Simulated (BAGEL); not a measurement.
# One shape, several levels: singlet C2H4NO−

We compute a comparison of 4 runs (B3LYP/6-31G*, B3LYP/def2-SVPD, PBE0/def2-SVPD, RI-MP2/def2-SVPD) of singlet C2H4NO−. 

Program for the calculation: BAGEL 1.2.2.

## 1. The system as given

The species is C2H4NO− (8 atoms), meant as a singlet with charge -1. SMILES of the parent species: `[N]=CCO`. Geometry: relaxed at GFN2-xTB. This is one conformer, not always the lowest. That shape belongs to the parent species and isn't relaxed for this state.

Bond lengths: N1–C2 1.214 Å, C2–C3 1.542 Å, C3–O4 1.393 Å, C2–H5 1.098 Å, C3–H6 1.096 Å, C3–H7 1.095 Å, O4–H8 0.964 Å. Angles: N1–C2–C3 126.0°, C2–C3–O4 112.8°, N1–C2–H5 123.8°, C3–C2–H5 110.2°, C2–C3–H6 108.4°, C2–C3–H7 106.6°, O4–C3–H6 112.6°, O4–C3–H7 106.7°, C3–O4–H8 110.0°, H6–C3–H7 109.5°.

## 2. The energy at B3LYP/6-31G(d) (density fitting with qzvpp-jkfit, spherical functions) (run 1)

Input file job.json:

```json
{ "bagel": [

{
  "title": "molecule",
  "basis": "6-31gs.json",
  "df_basis": "qzvpp-jkfit",
  "angstrom": "true",
  "geometry": [
    { "atom": "N", "xyz": [       0.412960,       1.589260,      -1.278430 ] },
    { "atom": "C", "xyz": [      -0.249190,       0.860310,      -0.568660 ] },
    { "atom": "C", "xyz": [       0.301940,      -0.137490,       0.470090 ] },
    { "atom": "O", "xyz": [      -0.426640,      -1.323430,       0.517770 ] },
    { "atom": "H", "xyz": [      -1.346310,       0.827980,      -0.581460 ] },
    { "atom": "H", "xyz": [       1.364360,      -0.304310,       0.260930 ] },
    { "atom": "H", "xyz": [       0.192560,       0.338360,       1.449680 ] },
    { "atom": "H", "xyz": [      -0.249680,      -1.850660,      -0.269920 ] }
  ]
},

{
  "title": "ks",
  "xc_func": "b3lyp",
  "charge": -1
},

{
  "title": "print",
  "file": "orbitals.molden",
  "orbitals": "true"
}

]}
```

The basis set 6-31G* is read from a file made from the Basis Set Exchange's data (not shown).

Launch:

```sh
$ BAGEL_NUM_THREADS=1 BAGEL job.json > job.out
```

Output:

```text
* using 1 threads per process

  ===============================================================
  ===============================================================

  *** Geometry ***

  { "atom" : "N", "xyz" : [      0.780381,      3.003266,     -2.415883 ] },
  { "atom" : "C", "xyz" : [     -0.470901,      1.625750,     -1.074612 ] },
  { "atom" : "C", "xyz" : [      0.570584,     -0.259818,      0.888341 ] },
  { "atom" : "O", "xyz" : [     -0.806233,     -2.500920,      0.978443 ] },
  { "atom" : "H", "xyz" : [     -2.544157,      1.564655,     -1.098800 ] },
  { "atom" : "H", "xyz" : [      2.578267,     -0.575063,      0.493086 ] },
  { "atom" : "H", "xyz" : [      0.363886,      0.639408,      2.739498 ] },
  { "atom" : "H", "xyz" : [     -0.471827,     -3.497241,     -0.510075 ] },

  Number of auxiliary basis functions:      376

  Since a DF basis is specified, we compute 2- and 3-index integrals:
    o Being stored without compression. Storage requirement is 0.012 GB

  Number of basis functions:       64
  Number of electrons      :       31

    * METHOD: MOLECULE                             0.10

  *** Kohn-Sham DFT ***

    * Removing 14861 points whose weight is below 1.00e-10
    * Grid points: 104387

  === Nuclear Repulsion ===
   109.5682094033

       - DIIS with orbital gradients will be used.

  === KS iteration (b3lyp / 6-31gs.json) ===
      0       -181.01643441          0.16380568           0.19
      1       -161.82682645          0.18065419           0.19
      2       -150.01918740          0.21769204           0.19
      3       -196.49241871          0.14456133           0.18
      4       -205.74202628          0.07860854           0.19
      5       -208.35345093          0.02192394           0.19
      6       -208.42444418          0.01458021           0.18
      7       -208.48261910          0.00490127           0.18
      8       -208.48959300          0.00100415           0.19
      9       -208.48982667          0.00050107           0.19
     10       -208.48989101          0.00010919           0.19
     11       -208.48989414          0.00004319           0.18
     12       -208.48989469          0.00001442           0.18
     13       -208.48989476          0.00000188           0.19
     14       -208.48989476          0.00000081           0.19
     15       -208.48989476          0.00000081           0.19
     16       -208.48989476          0.00000024           0.18
     17       -208.48989476          0.00000012           0.18
     18       -208.48989476          0.00000005           0.18
     19       -208.48989476          0.00000002           0.18
     20       -208.48989476          0.00000001           0.18
    * SCF iteration converged.

    * Permanent dipole moment:
           (    0.115854,     1.986265,    -1.060510) a.u.

    * METHOD: KS                                   4.27

    * METHOD: PRINT                                0.01

  ===============================================================
```

Wall time 4.8 s (1 thread of Arm Neoverse V2, shared host); peak memory 0.32 GiB.

## 3. The energy at B3LYP/def2-SVPD (density fitting with qzvpp-jkfit) (run 2)

Input file input.json:

```json
{ "bagel": [

{
  "title": "molecule",
  "basis": "def2-svpd.json",
  "df_basis": "qzvpp-jkfit",
  "angstrom": true,
  "geometry": [
    { "atom": "N", "xyz": [       0.412960,       1.589260,      -1.278430 ] },
    { "atom": "C", "xyz": [      -0.249190,       0.860310,      -0.568660 ] },
    { "atom": "C", "xyz": [       0.301940,      -0.137490,       0.470090 ] },
    { "atom": "O", "xyz": [      -0.426640,      -1.323430,       0.517770 ] },
    { "atom": "H", "xyz": [      -1.346310,       0.827980,      -0.581460 ] },
    { "atom": "H", "xyz": [       1.364360,      -0.304310,       0.260930 ] },
    { "atom": "H", "xyz": [       0.192560,       0.338360,       1.449680 ] },
    { "atom": "H", "xyz": [      -0.249680,      -1.850660,      -0.269920 ] }
  ]
},

{ "title": "ks", "xc_func": "b3lyp", "charge": -1 },

{ "title": "print", "file": "orbitals.molden", "orbitals": true }

]}
```

The basis set def2-SVPD is read from a file made from the Basis Set Exchange's data (not shown).

Launch:

```sh
$ BAGEL_NUM_THREADS=1 BAGEL input.json > input.out
```

Output:

```text
* using 1 threads per process

  ===============================================================
  ===============================================================

  *** Geometry ***

  { "atom" : "N", "xyz" : [      0.780381,      3.003266,     -2.415883 ] },
  { "atom" : "C", "xyz" : [     -0.470901,      1.625750,     -1.074612 ] },
  { "atom" : "C", "xyz" : [      0.570584,     -0.259818,      0.888341 ] },
  { "atom" : "O", "xyz" : [     -0.806233,     -2.500920,      0.978443 ] },
  { "atom" : "H", "xyz" : [     -2.544157,      1.564655,     -1.098800 ] },
  { "atom" : "H", "xyz" : [      2.578267,     -0.575063,      0.493086 ] },
  { "atom" : "H", "xyz" : [      0.363886,      0.639408,      2.739498 ] },
  { "atom" : "H", "xyz" : [     -0.471827,     -3.497241,     -0.510075 ] },

  Number of auxiliary basis functions:      376

  Since a DF basis is specified, we compute 2- and 3-index integrals:
    o Being stored without compression. Storage requirement is 0.040 GB

  Number of basis functions:      115
  Number of electrons      :       31

    * METHOD: MOLECULE                             0.14

  *** Kohn-Sham DFT ***

    * Removing 14861 points whose weight is below 1.00e-10
    * Grid points: 104387

  === Nuclear Repulsion ===
   109.5682094033

       - DIIS with orbital gradients will be used.

  === KS iteration (b3lyp / def2-svpd.json) ===
      0       -178.70643994          0.11153191           0.35
      1       -148.45534460          0.14505761           0.35
      2       -144.95444506          0.19063343           0.35
      3       -192.61093033          0.11808507           0.35
      4       -197.15256154          0.10804804           0.35
      5       -207.21896887          0.03783932           0.35
[... 15 lines of this table left out ...]
     21       -208.39453384          0.00000001           0.35
     22       -208.39453384          0.00000001           0.34
    * SCF iteration converged.

    * Permanent dipole moment:
           (    0.245879,     1.940629,    -1.065895) a.u.

    * METHOD: KS                                   8.51

    * METHOD: PRINT                                0.02

  ===============================================================
```

It took 9 s on 1 thread of Arm Neoverse V2, shared host; peak memory 0.54 GiB.

Run 3 isn't shown in full; the table further down has it.

## 4. The energy at RI-MP2/def2-SVPD (density fitting with qzvpp-jkfit) (run 4)

Input file calc.json:

```json
{ "bagel": [

{
  "title": "molecule",
  "basis": "def2-svpd.json",
  "df_basis": "qzvpp-jkfit",
  "angstrom": true,
  "geometry": [
    { "atom": "N", "xyz": [       0.412960,       1.589260,      -1.278430 ] },
    { "atom": "C", "xyz": [      -0.249190,       0.860310,      -0.568660 ] },
    { "atom": "C", "xyz": [       0.301940,      -0.137490,       0.470090 ] },
    { "atom": "O", "xyz": [      -0.426640,      -1.323430,       0.517770 ] },
    { "atom": "H", "xyz": [      -1.346310,       0.827980,      -0.581460 ] },
    { "atom": "H", "xyz": [       1.364360,      -0.304310,       0.260930 ] },
    { "atom": "H", "xyz": [       0.192560,       0.338360,       1.449680 ] },
    { "atom": "H", "xyz": [      -0.249680,      -1.850660,      -0.269920 ] }
  ]
},

{ "title": "hf", "charge": -1 },

{ "title": "mp2", "charge": -1, "ncore": 4 }

]}
```

The basis set def2-SVPD is read from a file made from the Basis Set Exchange's data (not shown).

Launch:

```sh
$ BAGEL_NUM_THREADS=1 BAGEL calc.json > calc.out
```

Output:

```text
* using 1 threads per process

  ===============================================================
  ===============================================================

  *** Geometry ***

  { "atom" : "N", "xyz" : [      0.780381,      3.003266,     -2.415883 ] },
  { "atom" : "C", "xyz" : [     -0.470901,      1.625750,     -1.074612 ] },
  { "atom" : "C", "xyz" : [      0.570584,     -0.259818,      0.888341 ] },
[... 4 lines of this table left out ...]
  { "atom" : "H", "xyz" : [     -0.471827,     -3.497241,     -0.510075 ] },

  Number of auxiliary basis functions:      376

  Since a DF basis is specified, we compute 2- and 3-index integrals:
    o Being stored without compression. Storage requirement is 0.040 GB

  Number of basis functions:      115
  Number of electrons      :       31

    * METHOD: MOLECULE                             0.14

  *** RHF ***

  === Nuclear Repulsion ===
   109.5682094033

      * DIIS with orbital gradients will be used.

  === RHF iteration (def2-svpd.json) ===
      0       -206.80694424          0.02060286           0.05
      1       -207.00369604          0.01504887           0.05
      2       -207.13325837          0.00215524           0.05
[... 14 lines of this table left out ...]
     17       -207.13792701          0.00000001           0.04
    * SCF iteration converged.

    * Permanent dipole moment:
           (    0.242710,     2.097336,    -1.196182) a.u.

    * METHOD: HF                                   0.93

  *** RHF ***

  === Nuclear Repulsion ===
   109.5682094033

      * DIIS with orbital gradients will be used.

  === RHF iteration (def2-svpd.json) ===
      0       -207.13792701          0.00000001           0.04
    * SCF iteration converged.

    * Permanent dipole moment:
           (    0.242711,     2.097336,    -1.196182) a.u.

  === DF-MP2 calculation ===

    * freezing 4 orbitals
    * 3-index integral transformation done
    * assembly done

      MP2 correlation energy:   -0.6597086624      0.05

      MP2 total energy:       -207.7976356709

    * METHOD: MP2                                  0.15

  ===============================================================
```

Wall time 1.4 s (1 thread of Arm Neoverse V2, shared host); peak memory 0.12 GiB.

## 5. Overview of the runs

```csv
run,level,frozen core orbitals,energy (Eh),HOMO energy (eV),LUMO energy (eV),HOMO–LUMO gap (eV),wall time
1,"B3LYP/6-31G* (density fitting with qzvpp-jkfit, spherical functions)",–,-208.489895,3.02,6.56,3.54,4.8 s
2,B3LYP/def2-SVPD (density fitting with qzvpp-jkfit),–,-208.394534,1.69,4.05,2.36,9 s
3,PBE0/def2-SVPD (density fitting with qzvpp-jkfit),–,-208.149042,1.56,4.37,2.80,8.4 s
4,RI-MP2/def2-SVPD (density fitting with qzvpp-jkfit),4,-207.797636,–,–,–,1.4 s
```

## 6. Outcome

| quantity | value |
| --- | --- |
| run 4: total energy | -207.79764 Eh |
| run 4: correlation energy (4 core orbitals frozen) | -659.7 mEh |

**Reading.** Over runs 1, 2, 3 the HOMO–LUMO gap runs from 2.36 eV (B3LYP/def2-SVPD) to 3.54 eV (B3LYP/6-31G*). The empty levels of an anion lie above zero and hang on the basis. Totals of different functionals can't be ranked against each other. In runs 1, 2, 3 the HOMO lies above zero, so the outermost electron may be held by the basis alone. All runs together took 24 s, the longest 9 s.
